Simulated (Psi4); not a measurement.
# C3H4F2 (SMILES C/C(F)=C\F): revPBE/6-31G(d) (spherical functions), part 2 of 2

Psi4 1.11. Earlier steps stand in the parts before.

## 3. The distorted shape: energy and forces at revPBE/6-31G(d) (spherical functions)

Input file job.inp:

```
memory 2200 MB

molecule system {
  0 1
  C      0.014583    -1.035830    -0.820196
  C      0.561783     0.063570    -0.002196
  F      1.902083     0.176370    -0.045896
  C     -0.190800     1.061800     0.864700
  F     -1.525900     1.018200     0.962800
  H     -1.070717    -1.064330    -0.736396
  H      0.422483    -1.994930    -0.489896
  H      0.287183    -0.900330    -1.870396
  H      0.276900     1.847900     1.441900
  symmetry c1
}

set globals {
  basis                6-31G*
  puream               true
  e_convergence        1e-09
  d_convergence        1e-08
  scf_type             pk
  dft_radial_points    99
  dft_spherical_points 590
}

energy_value, wavefunction = gradient('revpbe', return_wfn=True)
oeprop(wavefunction, 'MAYER_INDICES', 'DIPOLE', 'WIBERG_LOWDIN_INDICES', title='REVPBE')
print_variables()
```

Launch:

```bash
$ psi4 job.inp job.out -n 1
```

job.out:

```text
Psi4 1.11 release

gradient() will perform analytic gradient computation.

   => Loading Basis Set <=

    Name: 6-31G*
    Role: ORBITAL
    Keyword: BASIS

         ---------------------------------------------------------
                                   SCF
                              RKS Reference
                        1 Threads,   2098 MiB Core
         ---------------------------------------------------------

  ==> Geometry <==

    Molecular point group: c1
    Full point group: C1

    Geometry (in Angstrom), charge = 0, multiplicity = 1:

       Center              X                  Y                   Z               Mass
    ------------   -----------------  -----------------  -----------------  -----------------
         C           -0.135220184312    -1.313181193143    -1.028578233312    12.000000000000
         C            0.411979815688    -0.213781193143    -0.210578233312    12.000000000000
         F            1.752279815688    -0.100981193143    -0.254278233312    18.998403162730
         C           -0.340603184312     0.784448806857     0.656317766688    12.000000000000
         F           -1.675703184312     0.740848806857     0.754417766688    18.998403162730
         H           -1.220520184312    -1.341681193143    -0.944778233312     1.007825032230
         H            0.272679815688    -2.272281193143    -0.698278233312     1.007825032230
         H            0.137379815688    -1.177681193143    -2.078778233312     1.007825032230
         H            0.127096815688     1.570548806857     1.233517766688     1.007825032230

  Running in c1 symmetry.

  Rotational constants: A =      0.29429  B =      0.11306  C =      0.08295 [cm^-1]
  Rotational constants: A =   8822.56844  B =   3389.56273  C =   2486.67990 [MHz]
  Nuclear repulsion =  167.020993078439261

  Charge       = 0
  Multiplicity = 1
  Electrons    = 40
  Nalpha       = 20
  Nbeta        = 20

  ==> Algorithm <==

  SCF Algorithm Type is PK.
  DIIS enabled.
  MOM disabled.
  Fractional occupation disabled.
  Guess Type is SAD.
  Energy threshold   = 1.00e-09
  Density threshold  = 1.00e-08
  Integral threshold = 1.00e-12

  ==> Primary Basis <==

  Basis Set: 6-31G*
    Blend: 6-31G*
    Number of shells: 38
    Number of basis functions: 78
    Number of Cartesian functions: 83
    Spherical Harmonics?: true
    Max angular momentum: 2

  ==> DFT Potential <==

   => LibXC <=

    Version 7.1.2

   => Composite Functional: REVPBE <=

    revPBE GGA Exchange-Correlation Functional

    Deriv               =              1
    GGA                 =           TRUE
    Meta                =          FALSE

    Exchange Hybrid     =          FALSE
    MP2 Hybrid          =          FALSE

   => Exchange Functionals <=

    1.0000   XC_GGA_X_PBE_R

   => Correlation Functionals <=

    1.0000     XC_GGA_C_PBE

   => LibXC Density Thresholds  <==

    XC_GGA_C_PBE:  1.00E-12
    XC_GGA_X_PBE_R:  1.00E-15

   => Molecular Quadrature <=

    Radial Scheme          =       TREUTLER
    Pruning Scheme         =           NONE
    Nuclear Scheme         =       TREUTLER

    Blocking Scheme        =         OCTREE
    BS radius alpha        =              1
    Pruning alpha          =              1
    Radial Points          =             99
    Spherical Points       =            590
    Total Points           =         495266
    Total Blocks           =           3551
    Max Points             =            256
    Max Functions          =             76
    Weights Tolerance      =       1.00E-15

  ==> Integral Setup <==

  Using in-core PK algorithm.
   Calculation information:
      Number of atoms:                   9
      Number of AO shells:              38
      Number of primitives:             91
      Number of atomic orbitals:        83
      Number of basis functions:        78

      Integral cutoff                 1.00e-12
      Number of threads:                 1

  Performing in-core PK
  Using 9495642 doubles for integral storage.
  We computed 252684 shell quartets total.
  Whereas there are 274911 unique shell quartets.

  ==> DiskJK: Disk-Based J/K Matrices <==

    J tasked:                  Yes
    K tasked:                   No
    wK tasked:                  No
    Memory [MiB]:              650
    Schwarz Cutoff:          1E-12

  Cached 100.0% of DFT collocation blocks in 0.901 [GiB].

  Minimum eigenvalue in the overlap matrix is 5.4648652775E-03.
  Reciprocal condition number of the overlap matrix is 1.1674532608E-03.
    Using symmetric orthogonalization.

  ==> Pre-Iterations <==

  SCF Guess: Superposition of Atomic Densities via on-the-fly atomic UHF (no occupation information).

   -------------------------
    Irrep   Nso     Nmo
   -------------------------
     A         78      78
   -------------------------
    Total      78      78
   -------------------------

  ==> Iterations <==

                        Total Energy        Delta E     RMS |[F,P]|

   @RKS iter SAD:  -315.69366818078095   -3.15694e+02   0.00000e+00
   @RKS iter   1:  -316.02416937619495   -3.30501e-01   8.24805e-03 ADIIS/DIIS
   @RKS iter   2:  -315.90947933664194    1.14690e-01   9.64608e-03 ADIIS/DIIS
   @RKS iter   3:  -316.21966872343876   -3.10189e-01   2.48615e-03 ADIIS/DIIS
   @RKS iter   4:  -316.22909164469127   -9.42292e-03   1.64675e-03 ADIIS/DIIS
   @RKS iter   5:  -316.23808310881395   -8.99146e-03   5.26401e-04 ADIIS/DIIS
   @RKS iter   6:  -316.23878736657912   -7.04258e-04   1.19450e-04 ADIIS/DIIS
   @RKS iter   7:  -316.23882107669903   -3.37101e-05   2.75922e-05 DIIS
   @RKS iter   8:  -316.23882344297823   -2.36628e-06   5.69103e-06 DIIS
   @RKS iter   9:  -316.23882349188204   -4.89038e-08   3.23790e-06 DIIS
   @RKS iter  10:  -316.23882351413550   -2.22535e-08   3.36181e-07 DIIS
   @RKS iter  11:  -316.23882351441762   -2.82114e-10   3.07401e-08 DIIS
   @RKS iter  12:  -316.23882351442091   -3.29692e-12   6.24150e-09 DIIS
  Energy and wave function converged.

  ==> Post-Iterations <==

   Electrons on quadrature grid:
      Ntotal   =   40.0000004023 ; deviation = 4.023e-07

    Orbital Energies [Eh]
    ---------------------

    Doubly Occupied:

       1A    -24.292099     2A    -24.290408     3A     -9.997747
       4A     -9.985202     5A     -9.909570     6A     -1.118836
       7A     -1.115940     8A     -0.701541     9A     -0.619717
      10A     -0.530466    11A     -0.463448    12A     -0.453332
      13A     -0.410109    14A     -0.407158    15A     -0.379826
      16A     -0.362515    17A     -0.353432    18A     -0.334746
      19A     -0.288760    20A     -0.173535

    Virtual:

      21A     -0.027005    22A      0.071829    23A      0.094456
      24A      0.105717    25A      0.138500    26A      0.147764
      27A      0.175719    28A      0.253428    29A      0.286601
      30A      0.482034    31A      0.494921    32A      0.508441
      33A      0.529941    34A      0.538430    35A      0.569320
      36A      0.626582    37A      0.657302    38A      0.709831
      39A      0.815004    40A      0.819768    41A      0.830996
      42A      0.884375    43A      0.928826    44A      0.974583
      45A      1.146086    46A      1.146595    47A      1.188652
      48A      1.198898    49A      1.240365    50A      1.286775
      51A      1.327046    52A      1.358349    53A      1.399793
      54A      1.456936    55A      1.561660    56A      1.645230
      57A      1.694037    58A      1.701370    59A      1.761118
      60A      1.771919    61A      1.837248    62A      1.869075
      63A      1.878499    64A      1.903431    65A      1.951894
      66A      2.080805    67A      2.082238    68A      2.120716
      69A      2.154149    70A      2.208068    71A      2.303375
      72A      2.378840    73A      2.401696    74A      2.442974
      75A      2.728562    76A      2.764899    77A      2.987989
      78A      3.018281

    Final Occupation by Irrep:
              A
    DOCC [    20 ]
    NA   [    20 ]
    NB   [    20 ]

  @RKS Final Energy:  -316.23882351442091

   => Energetics <=

    Nuclear Repulsion Energy =            167.0209930784392611
    One-Electron Energy =                -766.4020852982800989
    Two-Electron Energy =                 321.6547170741060313
    DFT Exchange-Correlation Energy =     -38.5124483686860657
    Empirical Dispersion Energy =           0.0000000000000000
    VV10 Nonlocal Energy =                  0.0000000000000000
    Total Energy =                       -316.2388235144209148

Computation Completed

Properties will be evaluated at   0.000000,   0.000000,   0.000000 [a0]

Properties computed using the SCF density matrix

 Multipole Moments:

 ------------------------------------------------------------------------------------
     Multipole            Electronic (a.u.)      Nuclear  (a.u.)        Total (a.u.)
 ------------------------------------------------------------------------------------

 L = 1.  Multiply by 2.5417464519 to convert [e a0] to [Debye]
 Dipole X            :          0.6920096           -0.7128715           -0.0208619
 Dipole Y            :          3.4192492           -3.6232999           -0.2040506
 Dipole Z            :          2.6446916           -2.8045299           -0.1598384
 Magnitude           :                                                    0.2600388

 ------------------------------------------------------------------------------------

	total time  =         10 seconds =       0.17 minutes

         ------------------------------------------------------------
                                   SCF GRAD
         ------------------------------------------------------------

  ==> Geometry <==

    Molecular point group: c1
    Full point group: C1

    Geometry (in Angstrom), charge = 0, multiplicity = 1:

       Center              X                  Y                   Z               Mass
    ------------   -----------------  -----------------  -----------------  -----------------
         C           -0.135220184312    -1.313181193143    -1.028578233312    12.000000000000
         C            0.411979815688    -0.213781193143    -0.210578233312    12.000000000000
         F            1.752279815688    -0.100981193143    -0.254278233312    18.998403162730
         C           -0.340603184312     0.784448806857     0.656317766688    12.000000000000
         F           -1.675703184312     0.740848806857     0.754417766688    18.998403162730
         H           -1.220520184312    -1.341681193143    -0.944778233312     1.007825032230
         H            0.272679815688    -2.272281193143    -0.698278233312     1.007825032230
         H            0.137379815688    -1.177681193143    -2.078778233312     1.007825032230
         H            0.127096815688     1.570548806857     1.233517766688     1.007825032230

  Nuclear repulsion =  167.020993078439261

  ==> Basis Set <==

  Basis Set: 6-31G*
    Blend: 6-31G*
    Number of shells: 38
    Number of basis functions: 78
    Number of Cartesian functions: 83
    Spherical Harmonics?: true
    Max angular momentum: 2

  ==> DirectJKGrad: Integral-Direct SCF Gradients <==

    Gradient:                    1
    J tasked:                  Yes
    K tasked:                   No
    wK tasked:                  No
    Integrals threads:           1
    Schwarz Cutoff:          1E-12

  ==> DFT Potential <==

   => LibXC <=

    Version 7.1.2

   => Composite Functional: REVPBE <=

    revPBE GGA Exchange-Correlation Functional

    Deriv               =              1
    GGA                 =           TRUE
    Meta                =          FALSE

    Exchange Hybrid     =          FALSE
    MP2 Hybrid          =          FALSE

   => Exchange Functionals <=

    1.0000   XC_GGA_X_PBE_R

   => Correlation Functionals <=

    1.0000     XC_GGA_C_PBE

   => LibXC Density Thresholds  <==

    XC_GGA_C_PBE:  1.00E-12
    XC_GGA_X_PBE_R:  1.00E-15

   => Molecular Quadrature <=

    Radial Scheme          =       TREUTLER
    Pruning Scheme         =           NONE
    Nuclear Scheme         =       TREUTLER

    Blocking Scheme        =         OCTREE
    BS radius alpha        =              1
    Pruning alpha          =              1
    Radial Points          =             99
    Spherical Points       =            590
    Total Points           =         495266
    Total Blocks           =           3551
    Max Points             =            256
    Max Functions          =             76
    Weights Tolerance      =       1.00E-15

  -Total Gradient:
     Atom            X                  Y                   Z
    ------   -----------------  -----------------  -----------------
       1        0.004371641365    -0.002263168349    -0.002156668839
       2        0.060273305845    -0.080128726859    -0.069562327722
       3       -0.010908757748    -0.004234076637    -0.002282046899
       4       -0.062141036161     0.078962104720     0.068835749373
       5        0.011322158484     0.002951469523     0.001217759524
       6        0.008175461905     0.000689918244    -0.000259929168
       7       -0.002733943593     0.008236519885    -0.001614186894
       8       -0.001705578019     0.000096291801     0.008582558850
       9       -0.006688393636    -0.004316628564    -0.002762416599

	total time  =          2 seconds =       0.03 minutes

Properties will be evaluated at   0.000000,   0.000000,   0.000000 [a0]

Properties computed using the REVPBE density matrix

 Multipole Moments:

 ------------------------------------------------------------------------------------
     Multipole            Electronic (a.u.)      Nuclear  (a.u.)        Total (a.u.)
 ------------------------------------------------------------------------------------

 L = 1.  Multiply by 2.5417464519 to convert [e a0] to [Debye]
 Dipole X            :          0.6920096           -0.7128715           -0.0208619
 Dipole Y            :          3.4192492           -3.6232999           -0.2040506
 Dipole Z            :          2.6446916           -2.8045299           -0.1598384
 Magnitude           :                                                    0.2600388

 ------------------------------------------------------------------------------------

  Mayer Bond Indices:

  Irrep: 1 Size: 9 x 9

                 1                   2                   3                   4                   5

    1     0.00000000000000     1.02763154950175     0.00947958517549     0.00605195144995     0.00301943619929
    2     1.02763154950175     0.00000000000000     0.95007072192097     1.64848936237361     0.11345651759229
    3     0.00947958517549     0.95007072192097     0.00000000000000     0.11063680420784     0.01455115085926
    4     0.00605195144995     1.64848936237361     0.11063680420784     0.00000000000000     0.96830507774679
    5     0.00301943619929     0.11345651759229     0.01455115085926     0.96830507774679     0.00000000000000
    6     0.92401684314711    -0.00116646232929     0.01421942030938     0.00095691369374     0.00996038364462
    7     0.91561296972110    -0.01016171372366     0.00277833450633     0.02850965621676     0.00260539956928
    8     0.91563166585074    -0.01014235816895     0.00279870223331     0.02849129629113     0.00260202228277
    9     0.00687469072603     0.00178931960654     0.00320124300844     0.90121125205346     0.01227284912210

                 6                   7                   8                   9

    1     0.92401684314711     0.91561296972110     0.91563166585074     0.00687469072603
    2    -0.00116646232929    -0.01016171372366    -0.01014235816895     0.00178931960654
    3     0.01421942030938     0.00277833450633     0.00279870223331     0.00320124300844
    4     0.00095691369374     0.02850965621676     0.02849129629113     0.90121125205346
    5     0.00996038364462     0.00260539956928     0.00260202228277     0.01227284912210
    6     0.00000000000000    -0.00975417104856    -0.00974851714993     0.00048141506758
    7    -0.00975417104856     0.00000000000000    -0.01150317540642     0.00069744528437
    8    -0.00974851714993    -0.01150317540642     0.00000000000000     0.00069977543988
    9     0.00048141506758     0.00069744528437     0.00069977543988     0.00000000000000

  Atomic Valences:

 #  #
 Irrep: 1
      1:    3.808318691771469
      2:    3.719966936773262
      3:    1.107735962221014
      4:    3.692652314033289
      5:    1.126772837016416
      6:    0.928965825334665
      7:    0.918784745119195
      8:    0.918829411372538
      9:    0.927227990308387

  Wiberg Bond Indices using Orthogonal Lowdin Orbitals:

  Irrep: 1 Size: 9 x 9

                 1                   2                   3                   4                   5

    1     0.00000000000000     1.15695289694205     0.06684578251266     0.06414755797346     0.00764270600180
    2     1.15695289694205     0.00000000000000     1.28883845833075     1.71941861531554     0.15695995115663
    3     0.06684578251266     1.28883845833075     0.00000000000000     0.15559059464891     0.02711395869001
    4     0.06414755797346     1.71941861531554     0.15559059464891     0.00000000000000     1.31787759570449
    5     0.00764270600180     0.15695995115663     0.02711395869001     1.31787759570449     0.00000000000000
    6     0.92382612348983     0.03606312786445     0.01405763324585     0.00310067304302     0.00513522765100
    7     0.91712529211491     0.02685604817277     0.00344735850635     0.03097081172507     0.00385876306099
    8     0.91712755730778     0.02686915436227     0.00346323913269     0.03094741166236     0.00385278961790
    9     0.00907655096280     0.03344512034338     0.00169179734586     0.91852153949135     0.03625441481322

                 6                   7                   8                   9

    1     0.92382612348983     0.91712529211491     0.91712755730778     0.00907655096280
    2     0.03606312786445     0.02685604817277     0.02686915436227     0.03344512034338
    3     0.01405763324585     0.00344735850635     0.00346323913269     0.00169179734586
    4     0.00310067304302     0.03097081172507     0.03094741166236     0.91852153949135
    5     0.00513522765100     0.00385876306099     0.00385278961790     0.03625441481322
    6     0.00000000000000     0.00744699478534     0.00744693912309     0.00097572126619
    7     0.00744699478534     0.00000000000000     0.00663785867415     0.00022051004623
    8     0.00744693912309     0.00663785867415     0.00000000000000     0.00022163145823
    9     0.00097572126619     0.00022051004623     0.00022163145823     0.00000000000000

  Atomic Valences:

 #  #
 Irrep: 1
      1:    4.062744467305286
      2:    4.445403372487836
      3:    1.561048822413072
      4:    4.240574799564198
      5:    1.558695406696035
      6:    0.998052440468776
      7:    0.996563637085814
      8:    0.996566581338462
      9:    1.000407285727266

  Variable Map:
  ----------------------------------------------------------------------------
  "CURRENT ENERGY"              =>    -316.238823514421
  "CURRENT REFERENCE ENERGY"    =>    -316.238823514421
  "DD SOLVATION ENERGY"         =>       0.000000000000
  "DFT FUNCTIONAL TOTAL ENERGY" =>    -316.238823514421
  "DFT TOTAL ENERGY"            =>    -316.238823514421
  "DFT VV10 ENERGY"             =>       0.000000000000
  "DFT XC ENERGY"               =>     -38.512448368686
  "GRID ELECTRONS ALPHA"        =>      20.000000201170
  "GRID ELECTRONS BETA"         =>      20.000000201170
  "GRID ELECTRONS TOTAL"        =>      40.000000402339
  "NUCLEAR REPULSION ENERGY"    =>     167.020993078439
  "ONE-ELECTRON ENERGY"         =>    -766.402085298280
  "PCM POLARIZATION ENERGY"     =>       0.000000000000
  "PE ENERGY"                   =>       0.000000000000
  "SCF ITERATION ENERGY"        =>    -316.238823514421
  "SCF ITERATIONS"              =>      12.000000000000
  "SCF TOTAL ENERGY"            =>    -316.238823514421
  "TWO-ELECTRON ENERGY"         =>     321.654717074106
  "XC GRID RADIAL POINTS"       =>      99.000000000000
  "XC GRID SPHERICAL POINTS"    =>     590.000000000000
  "XC GRID TOTAL POINTS"        =>  495266.000000000000

  Array Variable Map:
  ----------------------------------------------------------------------------
  "CURRENT DIPOLE"              =>      -0.020861890576 ... -0.159838359476 1 by 3
  "CURRENT GRADIENT"            =>       0.004371641365 ... -0.002762416599 9 by 3
  "DFT TOTAL GRADIENT"          =>       0.004371641365 ... -0.002762416599 9 by 3
  "REVPBE DIPOLE"               =>      -0.020861890576 ... -0.159838359476 1 by 3
  "SCF DIPOLE"                  =>      -0.020861890576 ... -0.159838359476 1 by 3
  "SCF TOTAL ENERGIES"          =>    -315.693668180781 ... -316.238823514421 1 by 13
  "SCF TOTAL GRADIENT"          =>       0.004371641365 ... -0.002762416599 9 by 3

    Psi4 run time: 0:00:12.45
```

It took 14 s on 1 thread of Intel Xeon 6975P-C (Granite Rapids), shared host; peak memory 1.2 GiB.

## 4. Outcome

The summary covers parts 1 to 2.

At revPBE/6-31G* (spherical functions):

```
                                                         quantity          value
                                        first shape: total energy  -316.26068 Eh
                                       first shape: dipole moment         0.57 D
                                         first shape: HOMO energy       -5.26 eV
                                         first shape: LUMO energy        0.21 eV
                                       first shape: HOMO–LUMO gap        5.47 eV
                                    distorted shape: total energy  -316.23882 Eh
                                   distorted shape: dipole moment         0.66 D
                                     distorted shape: HOMO energy       -4.72 eV
                                     distorted shape: LUMO energy       -0.73 eV
                                   distorted shape: HOMO–LUMO gap        3.99 eV
                        distorted shape: largest force on an atom     6.275 eV/Å
energy change with the C2–C4 bond stretched from 1.323 to 1.521 Å       0.595 eV
```

**Reading.** With the C2–C4 bond stretched from 1.323 to 1.521 Å the energy rises by 0.59 eV (57.4 kJ/mol). The first shape isn't relaxed at this level, so the change isn't measured from a minimum.
